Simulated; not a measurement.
**CNO−: energies up the ladder**

Wanted for CNO−: energies up the ladder. Charge -1.

Program: an electronic-structure code. Level of theory: the levels named in each step. These are calculated values, not measurements.

**1. The system as given**

Bond lengths: N1–C2 1.198 Å, C2–O3 1.162 Å. Angles: N1–C2–O3 180.0°.

As a file:

```xyz
3

N     0.0000    0.0000   -1.1862
C     0.0000    0.0000    0.0120
O     0.0000    0.0000    1.1742
```

**2. A rough first relaxation, PBE-D4/def2-SVPD**

File input.yaml:

```yaml
crystal:
  periodic: [false, false, false]
  atoms:
    - { symbol: "N", position_ang: [0.0, 0.0, -1.18622] }
    - { symbol: C, position_ang: [0.0, 0.0, 0.01203] }
    - { symbol: O, position_ang: [0.0, 0.0, 1.17419] }
total_charge: -1
basis:
  gaussian: { orbitals: def2-SVPD }
hamiltonian:
  xc: pbe
  dispersion: d4
relax:
  f_tol: 0.03
  max_steps: 200
```

Run with:

```console
$ dft run input.yaml --threads 2 --pin off --max-ram 5120MiB --backend cpu --events-out ev --progress --plain --runs-dir out
```

Log (excerpt; [...] marks lines left out):

```text
Warning: RAYON_NUM_THREADS=2 ignored (pool sized by the plan → 2); use --threads N
[...]
Functional definition: PBE
[...]
529 factors; their error is unknown
[...]
mean field -4566.80690810 eV, -167.8270583798 hartree, gradient 1.8e-5 eV, S^2 0.000000; 0 other end points of the search recorded, 0 dependent functions left out
[...]
reference -4566.80694120 eV, -167.8270595961 hartree; 11, 11 occupied and 52, 52 virtual orbitals, 529 factors
relax step   1: F+E_penalty+E_count = -4566.84642402 eV  Δ(F+E_penalty+E_count) = +0.000e0 eV  max|allowed force component| = 6.891e0 eV/Å  Δτ_max = 0.0000 Å  (27 SCF iters, accepted)
[...]
relax step   4: F+E_penalty+E_count = -4567.09151168 eV  Δ(F+E_penalty+E_count) = -3.670e-4 eV  max|allowed force component| = 5.274e-2 eV/Å  Δτ_max = 0.0018 Å  (32 SCF iters, accepted)
[...]
relax step   5: F+E_penalty+E_count = -4567.09152107 eV  Δ(F+E_penalty+E_count) = -9.387e-6 eV  max|allowed force component| = 6.787e-4 eV/Å  Δτ_max = 0.0002 Å  (19 SCF iters, accepted)
529 factors; their error is unknown
[...]
mean field -4567.05228874 eV, -167.8360759520 hartree, gradient 4.4e-5 eV, S^2 0.000000; 1 other end points of the search recorded, 0 dependent functions left out
[...]
reference -4567.05232149 eV, -167.8360771555 hartree; 11, 11 occupied and 52, 52 virtual orbitals, 529 factors
Total energy: -4567.09155382 eV, -167.8375189170 hartree
Atom 0 at    -0.000000    -0.000000    -1.215860 Å, force    -0.000000    -0.000000     0.000679 eV/Å
Atom 1 at     0.000000     0.000000    -0.011505 Å, force     0.000000     0.000000    -0.000296 eV/Å
Atom 2 at    -0.000000     0.000000     1.227364 Å, force     0.000000    -0.000000    -0.000383 eV/Å
Dipole moment:     0.000000    -0.000000     0.308357 e Å
```

Run time: 4.3 s. Hardware: 2 threads of Oxide Virtual Turin-like (Zen 5), shared host; peak memory 0.12 GiB.

Relaxation path:

```
step  energy from step 1 (eV)  largest force component (eV/Å)
   1                   0.0000                          6.8910
   2                  -0.2345                          1.4122
   3                  -0.2447                          0.2912
   4                  -0.2451                          0.0527
   5                  -0.2451                          0.0007
```

Step 1 is the start.

Before: Bond lengths: N1–C2 1.198 Å, C2–O3 1.162 Å. Angles: N1–C2–O3 180.0°.

After: Bond lengths: N1–C2 1.204 Å, C2–O3 1.239 Å. Angles: N1–C2–O3 180.0°.

**3. Relaxation, PBE0-D4/def2-TZVPPD**

File input.yaml:

```yaml
crystal:
  periodic: [false, false, false]
  atoms:
    - { symbol: "N", position_ang: [0.0, 0.0, -1.21585959] }
    - { symbol: C, position_ang: [0.0, 0.0, -0.01150484] }
    - { symbol: O, position_ang: [0.0, 0.0, 1.22736443] }
total_charge: -1
basis:
  gaussian: { orbitals: def2-TZVPPD.json }
hamiltonian:
  xc: pbe0
  dispersion: d4
relax:
  f_tol: 0.002
  max_steps: 150
```

Run with:

```console
$ dft run input.yaml --threads 2 --pin off --max-ram 5120MiB --backend cpu --events-out ev --progress --plain --runs-dir out
```

Log (excerpt; [...] marks lines left out):

```text
Warning: RAYON_NUM_THREADS=2 ignored (pool sized by the plan → 2); use --threads N
[...]
Functional definition: PBE0
[...]
537 factors; their error is unknown
[...]
mean field -4571.78511292 eV, -168.0100040327 hartree, gradient 5.1e-5 eV, S^2 0.000000; 0 other end points of the search recorded, 0 dependent functions left out
[...]
reference -4571.78514259 eV, -168.0100051230 hartree; 11, 11 occupied and 103, 103 virtual orbitals, 537 factors
relax step   1: F+E_penalty+E_count = -4571.81712976 eV  Δ(F+E_penalty+E_count) = +0.000e0 eV  max|allowed force component| = 1.904e0 eV/Å  Δτ_max = 0.0000 Å  (27 SCF iters, accepted)
[...]
relax step   4: F+E_penalty+E_count = -4571.84756810 eV  Δ(F+E_penalty+E_count) = -5.166e-6 eV  max|allowed force component| = 2.476e-3 eV/Å  Δτ_max = 0.0002 Å  (34 SCF iters, accepted)
[...]
relax step   5: F+E_penalty+E_count = -4571.84756812 eV  Δ(F+E_penalty+E_count) = -2.259e-8 eV  max|allowed force component| = 2.114e-4 eV/Å  Δτ_max = 0.0000 Å  (35 SCF iters, accepted)
537 factors; their error is unknown
[...]
mean field -4571.81546533 eV, -168.0111194631 hartree, gradient 1.9e-5 eV, S^2 0.000000; 1 other end points of the search recorded, 0 dependent functions left out
[...]
reference -4571.81549473 eV, -168.0111205435 hartree; 11, 11 occupied and 103, 103 virtual orbitals, 537 factors
Total energy: -4571.84759753 eV, -168.0123002995 hartree
Atom 0 at    -0.000000     0.000000    -1.197365 Å, force    -0.000000     0.000000     0.000120 eV/Å
Atom 1 at    -0.000000    -0.000000    -0.011978 Å, force    -0.000000    -0.000000     0.000091 eV/Å
Atom 2 at     0.000000     0.000000     1.209343 Å, force     0.000000    -0.000000    -0.000211 eV/Å
Dipole moment:    -0.000000     0.000000     0.338561 e Å
```

Wall time 5 s (2 threads of Oxide Virtual Turin-like (Zen 5), shared host); peak memory 0.17 GiB.

The steps of the relaxation:

| step | E - E(step 1) (eV) | largest force component (eV/Å) |
| --- | --- | --- |
| 1 | 0.0000 | 1.9042 |
| 2 | -0.0299 | 0.2747 |
| 3 | -0.0304 | 0.0400 |
| 4 | -0.0304 | 0.0025 |
| 5 | -0.0304 | 0.0002 |

Step 1 is the start.

Before: Bond lengths: N1–C2 1.204 Å, C2–O3 1.239 Å. Angles: N1–C2–O3 180.0°.

After: Bond lengths: N1–C2 1.185 Å, C2–O3 1.221 Å. Angles: N1–C2–O3 180.0°.

**4. Frequencies, PBE0-D4/def2-TZVPPD**

File input.yaml:

```yaml
crystal:
  periodic: [false, false, false]
  atoms:
    - { symbol: "N", position_ang: [0.0, 0.0, -1.19736532] }
    - { symbol: C, position_ang: [0.0, 0.0, -0.01197781] }
    - { symbol: O, position_ang: [0.0, 0.0, 1.20934313] }
total_charge: -1
basis:
  gaussian: { orbitals: def2-TZVPPD.json }
hamiltonian:
  xc: pbe0
  dispersion: d4
phonons: {}
```

Run with:

```console
$ dft run input.yaml --threads 2 --pin off --max-ram 5120MiB --backend cpu --events-out ev --progress --plain --runs-dir out
```

Log (excerpt; [...] marks lines left out):

```text
Warning: RAYON_NUM_THREADS=2 ignored (pool sized by the plan → 2); use --threads N
[...]
Functional definition: PBE0
[...]
537 factors; their error is unknown
[...]
mean field -4571.81546533 eV, -168.0111194631 hartree, gradient 4.6e-5 eV, S^2 0.000000; 0 other end points of the search recorded, 0 dependent functions left out
[...]
reference -4571.81549473 eV, -168.0111205435 hartree; 11, 11 occupied and 103, 103 virtual orbitals, 537 factors
[...]
537 factors; their error is unknown
mean field -4571.81545461 eV, -168.0111190692 hartree, gradient 2.2e-6 eV, S^2 0.000000; 0 other end points of the search recorded, 0 dependent functions left out
[...]
reference -4571.81548401 eV, -168.0111201497 hartree; 11, 11 occupied and 103, 103 virtual orbitals, 537 factors
[...]
537 factors; their error is unknown
[...]
mean field -4571.81524648 eV, -168.0111114206 hartree, gradient 2.2e-6 eV, S^2 0.000000; 0 other end points of the search recorded, 0 dependent functions left out
[...]
reference -4571.81527591 eV, -168.0111125019 hartree; 11, 11 occupied and 103, 103 virtual orbitals, 537 factors
[...]
537 factors; their error is unknown
[...]
mean field -4571.81523376 eV, -168.0111109530 hartree, gradient 2.2e-6 eV, S^2 0.000000; 0 other end points of the search recorded, 0 dependent functions left out
[...]
reference -4571.81526314 eV, -168.0111120327 hartree; 11, 11 occupied and 103, 103 virtual orbitals, 537 factors
Total energy: -4571.84759753 eV, -168.0123002995 hartree
Atom 0 at     0.000000     0.000000    -1.197365 Å, force     0.000000     0.000000     0.000117 eV/Å
Atom 1 at     0.000000     0.000000    -0.011978 Å, force    -0.000000    -0.000000     0.000093 eV/Å
Atom 2 at     0.000000     0.000000     1.209343 Å, force     0.000000     0.000000    -0.000210 eV/Å
Dipole moment:    -0.000000     0.000000     0.338562 e Å
Vibrations: 650.51 650.51 1275.13 2239.24 cm⁻¹, zero-point energy 0.298517 eV
```

Run time: 12 s. Hardware: 2 threads of Oxide Virtual Turin-like (Zen 5), shared host; peak memory 0.16 GiB.

Harmonic frequencies (cm⁻¹; negative: imaginary): 651, 651, 1275, 2239.

**5. Single point, PBE-D4/def2-TZVPPD**

input.yaml: that of step 4 with these lines changed.

```diff
@@ -10,4 +10,3 @@
 hamiltonian:
-  xc: pbe0
+  xc: pbe
   dispersion: d4
-phonons: {}
```

Run with:

```console
$ dft run input.yaml --threads 2 --pin off --max-ram 5120MiB --backend cpu --events-out ev --progress --plain --runs-dir out
```

Log:

```text
Warning: RAYON_NUM_THREADS=2 ignored (pool sized by the plan → 2); use --threads N
Engine: dft, x86_64-unknown-linux-gnu
Functional definition: PBE
  parameter kappa = 0.804
  parameter beta = 0.06672455060314922
  exchange = pbe_x(kappa = kappa, mu = beta*pi^2/3)
  correlation = pbe_c(beta = beta)
537 factors; their error is unknown
mean field evaluation 1: about -4568.1770 eV, gradient 4.4e1 eV
mean field evaluation 2: about -4524.8404 eV, gradient 1.4e2 eV
mean field evaluation 4: about -4571.8725 eV, gradient 1.2e1 eV
mean field evaluation 8: about -4572.1077 eV, gradient 2.0e-1 eV
mean field evaluation 16: about -4572.1077 eV, gradient 1.0e-5 eV
mean field -4572.10774710 eV, -168.0218606201 hartree, gradient 1.0e-5 eV, S^2 0.000000; 0 other end points of the search recorded, 0 dependent functions left out
reference -4572.10778358 eV, -168.0218619606 hartree; 11, 11 occupied and 103, 103 virtual orbitals, 537 factors
Total energy: -4572.14714760 eV, -168.0233085616 hartree
```

Wall time 0.61 s (2 threads of Oxide Virtual Turin-like (Zen 5), shared host); peak memory 0.11 GiB.

**6. Single point, r2SCAN-D4/def2-TZVPPD**

input.yaml: that of step 5 with these lines changed.

```diff
@@ -10,3 +10,3 @@
 hamiltonian:
-  xc: pbe
+  xc: r2scan
   dispersion: d4
```

Run with:

```console
$ dft run input.yaml --threads 2 --pin off --max-ram 5120MiB --backend cpu --events-out ev --progress --plain --runs-dir out
```

Log:

```text
Warning: RAYON_NUM_THREADS=2 ignored (pool sized by the plan → 2); use --threads N
Engine: dft, x86_64-unknown-linux-gnu
Functional definition: r2SCAN
  parameter k0 = 0.174
  parameter k1 = 0.065
  parameter a1 = 4.9479
  exchange = r2scan_x(k0 = k0, k1 = k1, a1 = a1)
  correlation = r2scan_c
537 factors; their error is unknown
mean field evaluation 1: about -4571.3074 eV, gradient 4.0e1 eV
mean field evaluation 2: about -4546.4240 eV, gradient 1.1e2 eV
mean field evaluation 4: about -4574.5454 eV, gradient 6.7e0 eV
mean field evaluation 8: about -4574.6177 eV, gradient 2.2e-1 eV
mean field evaluation 16: about -4574.6177 eV, gradient 7.0e-6 eV
mean field -4574.61774359 eV, -168.1141012897 hartree, gradient 7.0e-6 eV, S^2 0.000000; 0 other end points of the search recorded, 0 dependent functions left out
reference -4574.61775633 eV, -168.1141017579 hartree; 11, 11 occupied and 103, 103 virtual orbitals, 537 factors
Total energy: -4574.62667931 eV, -168.1144296712 hartree
```

Run time: 1.1 s. Hardware: 2 threads of Oxide Virtual Turin-like (Zen 5), shared host; peak memory 0.12 GiB.

**7. Single point, B3LYP-D4/def2-TZVPPD**

input.yaml: that of step 6 with these lines changed.

```diff
@@ -10,3 +10,3 @@
 hamiltonian:
-  xc: r2scan
+  xc: { name: B3LYP }
   dispersion: d4
```

Run with:

```console
$ dft run input.yaml --threads 2 --pin off --max-ram 5120MiB --backend cpu --events-out ev --progress --plain --runs-dir out
```

Log:

```text
Warning: RAYON_NUM_THREADS=2 ignored (pool sized by the plan → 2); use --threads N
Engine: dft, x86_64-unknown-linux-gnu
Functional definition: B3LYP
  parameter a0 = 0.2
  parameter ax = 0.72
  parameter ac = 0.81
  exchange = (1 - a0 - ax)*slater_x + ax*b88_x + a0*exact_x
  correlation = (1 - ac)*vwn_rpa_c + ac*lyp_c
537 factors; their error is unknown
mean field evaluation 1: about -4573.9316 eV, gradient 4.0e1 eV
mean field evaluation 2: about -4556.7511 eV, gradient 9.6e1 eV
mean field evaluation 4: about -4576.9986 eV, gradient 6.1e0 eV
mean field evaluation 8: about -4577.0702 eV, gradient 2.0e-1 eV
mean field -4577.07023440 eV, -168.2042286646 hartree, gradient 5.4e-5 eV, S^2 0.000000; 0 other end points of the search recorded, 0 dependent functions left out
reference -4577.07043706 eV, -168.2042361122 hartree; 11, 11 occupied and 103, 103 virtual orbitals, 537 factors
Total energy: -4577.13437670 eV, -168.2065858505 hartree
```

It took 0.85 s on 2 threads of Oxide Virtual Turin-like (Zen 5), shared host; peak memory 0.15 GiB.

(Part 1 of 2 ends here.)
